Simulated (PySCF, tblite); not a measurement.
# C₄H₆: changes of charge

What do calculations give for the changes of charge of C₄H₆ (`CC#CC`)?

Programs: tblite 0.8.0 and PySCF 2.14.0, with routines of our own; each step states its level. All values are computed. Atoms count from 0.

### 1 The starting structure

10 atoms, charge 0, multiplicity 1; geometry from: start built from the parent or by distance geometry.

### 2 Relaxing the molecule with GFN2-xTB

The job: settings as JSON, then the geometry in Å.

```
{"job": {"kind": "relax", "xc": "GFN2-xTB", "basis": "xTB"}, "charge": 0, "multiplicity": 1}
C      2.077000    -0.104200     0.023900
C      0.576300    -0.027100     0.158400
C     -0.592800     0.006600     0.320200
C     -2.067700     0.102100     0.469500
H      2.450400     0.951000     0.061400
H      2.331300    -0.586100    -0.935900
H      2.527300    -0.714200     0.831700
H     -2.592500    -0.318400    -0.386400
H     -2.300100     1.140600     0.613100
H     -2.391500    -0.440900     1.427900
```

On the command line:

```
OMP_NUM_THREADS=1 python redox_run.py task.json out
```

One launch serves the whole session: the jobs run in the order shown.

Output:

```text
step      E/eV     max force
  0    -314.29212    3.758
  1    -314.13510    7.693
  2    -314.44077    0.853
  3    -314.46434    0.407
  4    -314.48201    0.506
  5    -314.48649    0.182
  6    -314.48931    0.147
  7    -314.49235    0.250
  8    -314.49353    0.158
  9    -314.49406    0.065
 10    -314.49446    0.090
 11    -314.49487    0.114
 12    -314.49512    0.069
 13    -314.49524    0.032
 14    -314.49533    0.039
 15    -314.49546    0.067
 16    -314.49562    0.076
 17    -314.49581    0.052
 18    -314.49596    0.041
 19    -314.49609    0.041
 20    -314.49623    0.058
 21    -314.49637    0.047
 22    -314.49645    0.019
 23    -314.49647    0.011
 24    -314.49648    0.011
 25    -314.49649    0.011
 26    -314.49652    0.015
 27    -314.49655    0.016
 28    -314.49656    0.010
 29    -314.49657    0.005
```

Step by step: (the energy doesn't fall at every step)

```csv
step,energy from step 0 (eV),largest force (eV/Å)
0,0.0000,3.7581
1,0.1570,7.6928
2,-0.1486,0.8526
3,-0.1722,0.4069
4,-0.1899,0.5058
5,-0.1944,0.1822
6,-0.1972,0.1472
7,-0.2002,0.2497
8,-0.2014,0.1580
9,-0.2019,0.0655
10,-0.2023,0.0899
11,-0.2027,0.1138
12,-0.2030,0.0691
13,-0.2031,0.0324
14,-0.2032,0.0385
15,-0.2033,0.0668
16,-0.2035,0.0760
17,-0.2037,0.0521
18,-0.2038,0.0413
19,-0.2040,0.0413
20,-0.2041,0.0577
21,-0.2043,0.0466
22,-0.2043,0.0190
23,-0.2043,0.0112
24,-0.2044,0.0108
25,-0.2044,0.0109
26,-0.2044,0.0146
27,-0.2044,0.0157
28,-0.2044,0.0103
29,-0.2045,0.0051
```

Close pairs (by a distance rule), those that changed most:

```csv
bond,before (Å),after (Å),change (Å)
C0–C1,1.509,1.448,-0.060
C3–H9,1.148,1.090,-0.058
C2–C3,1.486,1.448,-0.037
C0–H4,1.120,1.090,-0.030
C0–H6,1.108,1.090,-0.018
C1–C2,1.181,1.198,+0.017
C3–H8,1.074,1.090,+0.016
C0–H5,1.104,1.090,-0.014
```

The next job starts from the end point, and lists it.

### 3 Infrared spectrum with GFN2-xTB

The job: settings as JSON, then the geometry in Å.

```
{"job": {"kind": "ir", "xc": "GFN2-xTB", "basis": "xTB"}, "charge": 0, "multiplicity": 1}
C      2.033029    -0.101378     0.024858
C      0.596022    -0.029661     0.189939
C     -0.592532     0.030731     0.326825
C     -2.029497     0.103501     0.491874
H      2.463413     0.899910     0.049472
H      2.276803    -0.566565    -0.930271
H      2.472508    -0.694221     0.827069
H     -2.528252    -0.324580    -0.377769
H     -2.341782     1.142156     0.601197
H     -2.331945    -0.450584     1.380516
```

Output:

```text
mode    cm-1     km/mol
  1      -7.4      0.00
  2     218.7      4.27
  3     218.9      4.27
  4     302.4      0.00
  5     302.5      0.00
  6     772.5      0.00
  7    1002.2      0.00
  8    1002.3      0.00
  9    1055.1     15.39
 10    1055.2     15.37
 11    1218.8     39.97
 12    1390.1      0.00
 13    1395.8      3.34
 14    1461.5      0.41
 15    1461.5      0.50
 16    1462.4      7.71
 17    1462.4      7.81
 18    2428.9      0.00
 19    2996.9      0.47
 20    2997.4      1.84
 21    2998.3     59.73
 22    2998.8     60.09
 23    3006.3     67.98
 24    3007.5      0.87
ZPE 216.666  H(298)-E 234.717  G(298)-E 146.634 kJ/mol  S 295.43 J/(mol K)
```

The strongest bands and the atoms that carry them (share of the mass-weighted mode):

```csv
cm⁻¹,km/mol,atoms
1055,15.4,"H7 21 %, H5 21 %, C3 10 %, C0 10 %"
1055,15.4,"H9 17 %, H6 17 %, H4 16 %, H8 16 %"
1219,40.0,"C1 27 %, C2 27 %, C3 13 %, C0 13 %"
1462,7.8,"H8 25 %, H7 22 %, H5 21 %, H4 12 %"
1462,7.7,"H6 27 %, H9 21 %, H8 17 %, H5 14 %"
2998,59.7,"H8 32 %, H4 30 %, H5 11 %, H9 10 %"
2999,60.1,"H6 29 %, H5 25 %, H9 21 %, H7 15 %"
3006,68.0,"H9 21 %, H8 20 %, H7 18 %, H5 15 %"
```

### 4 Optimising the geometry at PBE0-D3(BJ)/def2-SVP

The job, as its differences from that of step 3:

```diff
@@ -1,2 +1,2 @@
-{"job": {"kind": "ir", "xc": "GFN2-xTB", "basis": "xTB"}, "charge": 0, "multiplicity": 1}
+{"job": {"xc": "PBE0", "basis": "def2-SVP", "d3": "d3bj", "grid": 1, "kind": "geom"}, "charge": 0, "multiplicity": 1}
 C      2.033029    -0.101378     0.024858
```

Output:

```text
step   0  E = -155.67112482  max force = 0.023166
step   1  E = -155.67246143  max force = 0.001745
step   2  E = -155.67247127  max force = 0.000050
optimisation converged
```

Run time: 6 s. Hardware: 1 thread of Arm Neoverse V1, shared host; peak memory 0.35 GiB.

Along the way:

```csv
step,energy from step 0 (eV),largest force component (eV/Å)
0,0.0000,1.1912
1,-0.0364,0.0897
2,-0.0366,0.0026
```

Close pairs (by a distance rule), those that changed most:

```csv
bond,before (Å),after (Å),change (Å)
C1–C2,1.198,1.212,+0.014
C0–H5,1.090,1.102,+0.012
C0–H6,1.090,1.102,+0.012
C3–H9,1.090,1.102,+0.012
C3–H8,1.090,1.102,+0.012
C3–H7,1.090,1.102,+0.011
C0–H4,1.090,1.102,+0.011
C2–C3,1.448,1.455,+0.006
```

The final coordinates are the input of the step that follows.

```csv
at the end point,value
point group (found at 0.08 Å tolerance),D3h
"rotational constants (GHz, main isotopes)","79.315, 3.357, 3.357"
dipole moment (D),0.00
```

### 5 Harmonic vibrations (C4H6): PBE0-D3(BJ)/def2-SVP

The job: settings as JSON, then the geometry in Å.

```
{"job": {"xc": "PBE0", "basis": "def2-SVP", "d3": "d3bj", "grid": 2, "kind": "hessian"}, "charge": 0, "multiplicity": 1}
C      2.046619    -0.101710     0.025287
C      0.603147    -0.029191     0.189900
C     -0.599675     0.031319     0.327016
C     -2.043193     0.103752     0.491626
H      2.502600     0.900796     0.048576
H      2.316351    -0.568238    -0.935485
H      2.510905    -0.697659     0.827015
H     -2.566700    -0.323246    -0.378482
H     -2.380607     1.146227     0.605141
H     -2.372003    -0.451956     1.384131
```

Output:

```text
coarse grid: 8064 points
cycle   1  E = -155.6203204310  dE =  2.812e-01  |g| = 3.068e-01  |ddm| = 3.290e+00
cycle   2  E = -155.6291366509  dE = -8.816e-03  |g| = 2.518e-01  |ddm| = 6.209e-01
cycle   3  E = -155.6478391612  dE = -1.870e-02  |g| = 2.002e-02  |ddm| = 2.962e-01
cycle   4  E = -155.6479469891  dE = -1.078e-04  |g| = 3.234e-03  |ddm| = 2.491e-02
cycle   5  E = -155.6479494911  dE = -2.502e-06  |g| = 7.128e-04  |ddm| = 8.167e-03
final grid: 77064 points
cycle   6  E = -155.6724671073  dE = -1.340e-05  |g| = 5.896e-03  |ddm| = 1.911e-02
cycle   7  E = -155.6724648266  dE =  2.281e-06  |g| = 6.705e-03  |ddm| = 1.121e-02
cycle   8  E = -155.6724755923  dE = -1.077e-05  |g| = 1.895e-03  |ddm| = 6.635e-03
cycle   9  E = -155.6724765070  dE = -9.147e-07  |g| = 1.071e-04  |ddm| = 1.635e-03
cycle  10  E = -155.6724765096  dE = -2.640e-09  |g| = 4.489e-05  |ddm| = 1.438e-04
cycle  11  E = -155.6724765102  dE = -5.544e-10  |g| = 2.154e-06  |ddm| = 4.750e-05
cycle  12  E = -155.6724765102  dE = -1.563e-12  |g| = 3.192e-07  |ddm| = 5.661e-06
converged SCF energy = -155.6724765102

mode    cm-1
  1      27.9
  2     206.2
  3     206.3
  4     412.7
  5     412.7
  6     748.3
  7    1024.4
  8    1024.4
  9    1040.6
 10    1040.6
 11    1200.3
 12    1389.2
 13    1397.6
 14    1445.8
 15    1445.8
 16    1446.4
 17    1446.4
 18    2395.0
 19    3047.6
 20    3048.3
 21    3138.3
 22    3138.4
 23    3139.2
 24    3139.3
ZPE 221.080  H(298)-E 238.504  G(298)-E 152.925 kJ/mol  S 287.03 J/(mol K)
```

It took 3.2 min on 1 thread of Arm Neoverse V1, shared host; peak memory 1.3 GiB.

Zero-point energy 221.08 kJ/mol (xTB gave 216.67).

### 6 Single point (C₄H₆): wB97X-D3(BJ)/ma-def2-TZVP

Geometry: PBE0-D3(BJ)/def2-SVP.

The job, as its differences from that of step 5:

```diff
@@ -1,2 +1,2 @@
-{"job": {"xc": "PBE0", "basis": "def2-SVP", "d3": "d3bj", "grid": 2, "kind": "hessian"}, "charge": 0, "multiplicity": 1}
+{"job": {"kind": "sp", "xc": "wB97X", "basis": "ma-def2-TZVP", "d3": "d3bj", "grid": 2}, "charge": 0, "multiplicity": 1}
 C      2.046619    -0.101710     0.025287
```

Output:

```text
coarse grid: 8064 points
cycle   1  E = -156.1058953081  dE =  4.453e-01  |g| = 2.574e-01  |ddm| = 3.363e+00
cycle   2  E = -156.1214532810  dE = -1.556e-02  |g| = 1.294e-01  |ddm| = 1.375e+00
cycle   3  E = -156.1254811686  dE = -4.028e-03  |g| = 2.941e-02  |ddm| = 2.092e-01
cycle   4  E = -156.1257300969  dE = -2.489e-04  |g| = 5.586e-03  |ddm| = 9.023e-02
cycle   5  E = -156.1257388866  dE = -8.790e-06  |g| = 1.720e-03  |ddm| = 2.442e-02
final grid: 77064 points
cycle   6  E = -156.1132730471  dE = -2.887e-05  |g| = 1.551e-03  |ddm| = 2.238e-01
cycle   7  E = -156.1132735258  dE = -4.787e-07  |g| = 6.552e-04  |ddm| = 1.631e-02
cycle   8  E = -156.1132736091  dE = -8.328e-08  |g| = 2.311e-04  |ddm| = 2.263e-03
cycle   9  E = -156.1132736228  dE = -1.373e-08  |g| = 3.972e-05  |ddm| = 7.304e-04
cycle  10  E = -156.1132736231  dE = -3.410e-10  |g| = 2.375e-05  |ddm| = 9.900e-05
converged SCF energy = -156.1132736231
```

Wall time 9 s (1 thread of Arm Neoverse V1, shared host); peak memory 0.58 GiB.

The fields below are evaluated on a grid from the run's orbitals.

Frontier orbitals at wB97X/ma-def2-TZVP, with the share of their density that lies nearest to each atom:

```csv
orbital,energy (eV),lies on
HOMO,-9.53,"C1, C2 about 39 % each"
LUMO,1.21,6 H atoms about 16 % each
```

ELF in a plane through or near 4 of the atoms.

Ten even steps from ' ' (0.00) to '@' (0.98):
```
                                                        
                                                        
                                                        
            ....                        ....            
          ==**##++        ....        ++##**==          
        --%%@@@@%%::    ::====::    ::%%@@@@%%--        
        ==@@@@@@@@--  ..==****==..  --@@@@@@@@==        
        --%%@@@@@@++==++##%%%%##++==++@@@@@@%%--        
        ..++%%@@%%**##****%%%%****##**%%@@%%++..        
          ::==::==--@@::**++======@@====::==--          
          ::==::--==@@--++++==++==@@====::++::          
        ..==##%%##++##****%%%%****##++##%%**==..        
        ..++##%%%%====++##%%%%##++====%%%%##++..        
        ..**##%%##::..::++****++::..::##%%##++..        
          ==**##++..    --====--      ++##**==          
            ::::..        ....        ..::..            
                                                        
                                                        
                                                        
                                                        
```
The map spans 10.1 Å across and 7.1 Å up, centred on the molecule. Atoms in the plane (x, y in Å): C0 (2.1, 0.0), C1 (0.6, 0.0), C2 (-0.6, 0.0), C3 (-2.1, 0.0).

log10 of the density (e/Å³) in the same plane.

Ten even steps from ' ' (-4.0) to '@' (1.8):
```
                                                        
                                                        
          ..........    ........    ..........          
      ....::::::::::::::::::::::::::::::::::::....      
      ..::----------::::--------::::----------::..      
    ..::--====++====--==========----====++====--::..    
    ..::--==++++++++======++++++====++++++++==--::..    
  ....--==++********++++********++++********++==--....  
  ....--==++**####********************####**++==--....  
  ..::--==++**##@@######@@####%%######@@##**++==--....  
  ..::--==++**##@@######@@####%%######@@##**++==--....  
  ....--==++****##********************##****++==--....  
    ..----++++******++++********++++******++++----..    
    ..::--==++++++======++++++========++++++==--::..    
    ..::::--========----==========--========--::::..    
      ..::::------::::::--------::::::------::::..      
        ..::::::::::..::::::::::::..::::::::::..        
            ......    ..........      ......            
                                                        
                                                        
```
The map spans 10.1 Å across and 7.1 Å up, centred on the molecule. Atoms in the plane (x, y in Å): C0 (2.1, 0.0), C1 (0.6, 0.0), C2 (-0.6, 0.0), C3 (-2.1, 0.0).

On the surface of density 0.002 e/bohr³ the electrostatic potential runs from -0.97 V near C1 to 0.79 V near H6.

### 7 Single point (C₄H₆+ (doublet)): wB97X-D3(BJ)/ma-def2-TZVP

Geometry: PBE0-D3(BJ)/def2-SVP, that of another charge or spin state.

The job, as its differences from that of step 6:

```diff
@@ -1,2 +1,2 @@
-{"job": {"kind": "sp", "xc": "wB97X", "basis": "ma-def2-TZVP", "d3": "d3bj", "grid": 2}, "charge": 0, "multiplicity": 1}
+{"job": {"kind": "sp", "xc": "wB97X", "basis": "ma-def2-TZVP", "d3": "d3bj", "grid": 2}, "charge": 1, "multiplicity": 2}
 C      2.046619    -0.101710     0.025287
```

Output:

```text
final grid: 77064 points
cycle   1  E = -155.7463863016  dE = -3.319e-02  |g| = 1.746e-01  |ddm| = 9.801e-01
cycle   2  E = -155.7559939659  dE = -9.608e-03  |g| = 1.167e-01  |ddm| = 5.377e-01
cycle   3  E = -155.7629824971  dE = -6.989e-03  |g| = 1.033e-02  |ddm| = 1.880e-01
cycle   4  E = -155.7630857104  dE = -1.032e-04  |g| = 4.829e-03  |ddm| = 1.754e-02
cycle   5  E = -155.7631295312  dE = -4.382e-05  |g| = 1.384e-03  |ddm| = 1.815e-02
cycle   6  E = -155.7631363699  dE = -6.839e-06  |g| = 3.806e-04  |ddm| = 7.513e-03
cycle   7  E = -155.7631367297  dE = -3.599e-07  |g| = 9.324e-05  |ddm| = 3.005e-03
cycle   8  E = -155.7631367444  dE = -1.462e-08  |g| = 2.921e-05  |ddm| = 2.139e-04
cycle   9  E = -155.7631367456  dE = -1.282e-09  |g| = 1.384e-05  |ddm| = 1.725e-04
converged SCF energy = -155.7631367456
```

Wall time 11 s (1 thread of Arm Neoverse V1, shared host); peak memory 0.63 GiB.

### 8 Relaxing the molecule with GFN2-xTB

This step treats C₄H₆+ (doublet), labelled `C[C]=[C+]C` (the label fixes atoms and charge, not where charge and spin sit).

The job: settings as JSON, then the geometry in Å.

```
{"job": {"kind": "relax", "xc": "GFN2-xTB", "basis": "xTB"}, "charge": 1, "multiplicity": 2}
C      2.062900    -0.107800     0.020000
C      0.592400    -0.020500     0.166900
C     -0.582200     0.023700     0.330200
C     -2.045700     0.118400     0.471000
H      2.499400     0.897000     0.059900
H      2.305400    -0.570000    -0.944300
H      2.511300    -0.691800     0.816000
H     -2.555300    -0.314200    -0.373500
H     -2.371600     1.139400     0.603900
H     -2.381400    -0.454600     1.389400
```

Output:

```text
step      E/eV     max force
  0    -300.48430    6.791
  1    -299.95364   10.666
  2    -300.73848    1.601
  3    -300.76455    0.715
  4    -300.77335    0.306
  5    -300.78664    0.254
  6    -300.79018    0.216
  7    -300.79649    0.147
  8    -300.79891    0.107
  9    -300.79994    0.065
 10    -300.80008    0.036
 11    -300.80016    0.022
 12    -300.80022    0.022
 13    -300.80025    0.014
 14    -300.80026    0.007
```

Step by step: (the energy doesn't fall at every step)

```csv
step,energy from step 0 (eV),largest force (eV/Å)
0,0.0000,6.7911
1,0.5307,10.6657
2,-0.2542,1.6006
3,-0.2802,0.7150
4,-0.2890,0.3065
5,-0.3023,0.2541
6,-0.3059,0.2164
7,-0.3122,0.1468
8,-0.3146,0.1067
9,-0.3156,0.0652
10,-0.3158,0.0360
11,-0.3159,0.0225
12,-0.3159,0.0224
13,-0.3159,0.0137
14,-0.3160,0.0075
```

Close pairs (by a distance rule), those that changed most:

```csv
bond,before (Å),after (Å),change (Å)
C0–C1,1.480,1.404,-0.077
C2–C3,1.473,1.404,-0.070
C1–C2,1.187,1.232,+0.045
C3–H9,1.133,1.097,-0.036
C3–H7,1.077,1.097,+0.020
C3–H8,1.080,1.097,+0.017
C0–H6,1.084,1.098,+0.013
C0–H4,1.096,1.097,+0.001
```

The end geometry stands in the next job.

### 9 Infrared spectrum with GFN2-xTB

The job: settings as JSON, then the geometry in Å.

```
{"job": {"kind": "ir", "xc": "GFN2-xTB", "basis": "xTB"}, "charge": 1, "multiplicity": 2}
C      2.007644    -0.100504     0.023258
C      0.614815    -0.029793     0.183582
C     -0.607587     0.031461     0.325312
C     -2.000604     0.104133     0.482864
H      2.454045     0.901531     0.054320
H      2.266422    -0.562303    -0.937840
H      2.461242    -0.698678     0.823881
H     -2.514062    -0.321245    -0.388468
H     -2.325102     1.145900     0.599501
H     -2.321604    -0.451099     1.373261
```

Output:

```text
mode    cm-1     km/mol
  1     -17.0      0.02
  2     208.4     26.62
  3     209.6     28.12
  4     360.9      0.03
  5     362.7      0.02
  6     558.9   1038.65
  7     565.6   1021.75
  8     807.3      0.01
  9     901.5      0.01
 10     904.8      0.00
 11    1030.8     67.17
 12    1035.6     66.61
 13    1255.6     17.63
 14    1262.7      0.09
 15    1263.2      0.17
 16    1321.8      0.02
 17    1370.0    525.88
 18    2236.5      0.00
 19    2905.0    134.67
 20    2907.9    133.89
 21    2909.9      2.61
 22    2912.9      2.13
 23    2926.5    349.20
 24    2937.8      0.97
ZPE 198.417  H(298)-E 217.172  G(298)-E 127.548 kJ/mol  S 300.60 J/(mol K)
```

Which atoms move in the most intense modes:

```csv
cm⁻¹,km/mol,atoms
559,1038.7,"H9 19 %, H6 19 %, H4 14 %, H8 14 %"
566,1021.8,"H5 21 %, H7 21 %, C0 12 %, C3 12 %"
1031,67.2,"H6 23 %, H9 22 %, H4 17 %, H8 17 %"
1036,66.6,"H7 24 %, H5 24 %, H8 14 %, H4 14 %"
1370,525.9,"C0 26 %, C3 25 %, C2 13 %, C1 13 %"
2905,134.7,"H6 35 %, H4 21 %, H9 20 %, H8 14 %"
2908,133.9,"H5 33 %, H7 24 %, H4 14 %, H8 13 %"
2926,349.2,"H5 21 %, H4 17 %, H7 17 %, H6 15 %"
```

### 10 Relaxing the molecule at PBE0-D3(BJ)/def2-SVP

This step treats C₄H₆+ (doublet), labelled `C[C]=[C+]C` (the label fixes atoms and charge, not where charge and spin sit).

The job, as its differences from that of step 9:

```diff
@@ -1,2 +1,2 @@
-{"job": {"kind": "ir", "xc": "GFN2-xTB", "basis": "xTB"}, "charge": 1, "multiplicity": 2}
+{"job": {"xc": "PBE0", "basis": "def2-SVP", "d3": "d3bj", "grid": 1, "kind": "geom"}, "charge": 1, "multiplicity": 2}
 C      2.007644    -0.100504     0.023258
```

Output:

```text
step   0  E = -155.33041083  max force = 0.028743
step   1  E = -155.32674127  max force = 0.033746
step   2  E = -155.33295956  max force = 0.005624
step   3  E = -155.33328489  max force = 0.000934
step   4  E = -155.33329441  max force = 0.000337
optimisation converged
```

Run time: 18 s. Hardware: 1 thread of Arm Neoverse V1, shared host.

Along the way: (the energy doesn't fall at every step)

```csv
step,energy from step 0 (eV),largest force component (eV/Å)
0,0.0000,1.4780
1,0.0999,1.7353
2,-0.0694,0.2892
3,-0.0782,0.0480
4,-0.0785,0.0173
```

Distances of close pairs at the start and the end, largest changes first:

```csv
bond,before (Å),after (Å),change (Å)
C1–C2,1.232,1.254,+0.022
C3–H9,1.097,1.113,+0.016
C0–H6,1.098,1.113,+0.016
C2–C3,1.404,1.418,+0.015
C0–C1,1.404,1.418,+0.015
C3–H8,1.097,1.108,+0.010
C0–H4,1.097,1.108,+0.010
C3–H7,1.097,1.100,+0.003
```

The end geometry stands in the next job.

```csv
at the end point,value
"rotational constants (GHz, main isotopes)","77.573, 3.400, 3.393"
⟨S²⟩,0.752
```

### 11 Harmonic vibrations (C4H6+ (doublet), C[C]=[C+]C): PBE0-D3(BJ)/def2-SVP

The job: settings as JSON, then the geometry in Å.

```
{"job": {"xc": "PBE0", "basis": "def2-SVP", "d3": "d3bj", "grid": 2, "kind": "hessian"}, "charge": 1, "multiplicity": 2}
C      2.030093    -0.106539    -0.002427
C      0.620758    -0.032013     0.139976
C     -0.623263     0.034479     0.281219
C     -2.028606     0.110758     0.458215
H      2.480336     0.899952     0.101823
H      2.341758    -0.597257    -0.936763
H      2.430560    -0.681383     0.863007
H     -2.591064    -0.335220    -0.375821
H     -2.335461     1.158301     0.645705
H     -2.283606    -0.426475     1.399538
```

Output:

```text
coarse grid: 8064 points
cycle   1  E = -155.2961021256  dE =  6.167e-01  |g| = 1.527e-01  |ddm| = 2.306e+00
cycle   2  E = -155.2974673770  dE = -1.365e-03  |g| = 1.435e-01  |ddm| = 4.250e-01
cycle   3  E = -155.3089408383  dE = -1.147e-02  |g| = 3.229e-02  |ddm| = 1.600e-01
cycle   4  E = -155.3095187743  dE = -5.779e-04  |g| = 4.015e-03  |ddm| = 3.346e-02
cycle   5  E = -155.3095328600  dE = -1.409e-05  |g| = 1.657e-03  |ddm| = 6.757e-03
cycle   6  E = -155.3095352222  dE = -2.362e-06  |g| = 6.265e-04  |ddm| = 2.369e-03
final grid: 77064 points
cycle   7  E = -155.3332991993  dE = -1.299e-05  |g| = 3.439e-03  |ddm| = 1.263e-02
cycle   8  E = -155.3332990621  dE =  1.372e-07  |g| = 3.556e-03  |ddm| = 5.798e-03
cycle   9  E = -155.3333052271  dE = -6.165e-06  |g| = 5.676e-04  |ddm| = 3.028e-03
cycle  10  E = -155.3333054088  dE = -1.817e-07  |g| = 1.060e-04  |ddm| = 5.494e-04
cycle  11  E = -155.3333054250  dE = -1.626e-08  |g| = 5.975e-05  |ddm| = 2.043e-04
cycle  12  E = -155.3333054403  dE = -1.529e-08  |g| = 3.699e-05  |ddm| = 2.054e-04
cycle  13  E = -155.3333054640  dE = -2.371e-08  |g| = 3.384e-05  |ddm| = 3.595e-04
cycle  14  E = -155.3333055238  dE = -5.976e-08  |g| = 2.557e-05  |ddm| = 1.090e-03
cycle  15  E = -155.3333055869  dE = -6.305e-08  |g| = 1.111e-05  |ddm| = 2.021e-03
cycle  16  E = -155.3333055949  dE = -8.018e-09  |g| = 3.711e-06  |ddm| = 8.689e-04
cycle  17  E = -155.3333055951  dE = -2.219e-10  |g| = 1.634e-06  |ddm| = 1.456e-04
cycle  18  E = -155.3333055951  dE = -5.684e-12  |g| = 4.233e-07  |ddm| = 1.907e-05
converged SCF energy = -155.3333055951

mode    cm-1
  1    -150.5
  2     -31.1
  3     207.1
  4     284.4
  5     384.4
  6     431.2
  7     747.2
  8     904.8
  9     966.6
 10     975.4
 11    1220.7
 12    1233.2
 13    1279.6
 14    1281.5
 15    1346.0
 16    1399.2
 17    1416.8
 18    2257.4
 19    2972.7
 20    2977.3
 21    3024.8
 22    3063.6
 23    3157.5
 24    3166.7
ZPE 208.627  H(298)-E 227.525  G(298)-E 133.210 kJ/mol  S 316.33 J/(mol K)
```

Run time: 7.1 min. Hardware: 1 thread of Arm Neoverse V1, shared host; peak memory 1.5 GiB.

Zero-point energy 208.63 kJ/mol (xTB gave 198.42). The log holds an imaginary mode, so this geometry is no minimum and the value is not that of one.

(Continued in part 2 of 2.)
